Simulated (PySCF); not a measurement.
# Computed properties of acetone (C3H6O), SMILES CC(C)=O

acetone (C3H6O), SMILES CC(C)=O. The structure is a stationary point at B3LYP-D3(BJ)/def2-SVP. The values are those of a single conformer. All values are computed for the isolated molecule unless a solvent is named; none is compared with measurement here.

**Structure.** The optimised structure has C2 symmetry. All 24 harmonic modes at B3LYP-D3(BJ)/def2-SVP (PySCF) are real, so it is a minimum. With heavy atoms numbered as in [CH3:1][C:2]([CH3:3])=[O:4], the shortest bond between them is C2–O4 at 1.210 Å and the longest C2–C3 at 1.518 Å.

**Vibrations.** The strongest infrared lines (harmonic, unscaled, degenerate partners summed) lie at 1839 cm⁻¹ (173 km/mol, C 63 %, O 35 %), 1374 cm⁻¹ (76 km/mol, H 59 %, C 40 %), 1229 cm⁻¹ (63 km/mol, C 61 %, H 37 %). The softest mode is at 41 cm⁻¹ and the zero-point energy is 52.1 kcal/mol.

**Electronic structure.** r2SCAN/def2-TZVP (PySCF) places the frontier levels at -5.92 and -1.30 eV, a gap of 4.62 eV, and gives a dipole moment of 2.96 D and a mean polarisability of 40.6 bohr³. PBE/def2-TZVP (PySCF) at the same geometry gives -5.63 and -1.57 eV, so its gap is 0.56 eV narrower. An orbital gap is neither the optical nor the fundamental gap.

**Excitations.** TDDFT-ωB97X/def2-SVPD (PySCF) has S1 at 4.52 eV (274 nm, f = 0.000, dark); the most intense of the 4 singlets that converged lies at 8.93 eV (f = 0.10), while 6 more did not converge and may include stronger ones. T1 (TDA) is at 3.98 eV. TDDFT-PBE/def2-SVPD (PySCF) puts S1 at 4.25 eV. No vertical singlet excitation falls in the visible range (under 3.1 eV).

**NMR.** GIAO shifts at PBE0/pcSseg-1 (PySCF) (non-relativistic, atoms alike by connectivity averaged): ¹³C from 33.7 to 209.2 ppm against TMS; ¹H at 2.4 ppm against TMS.
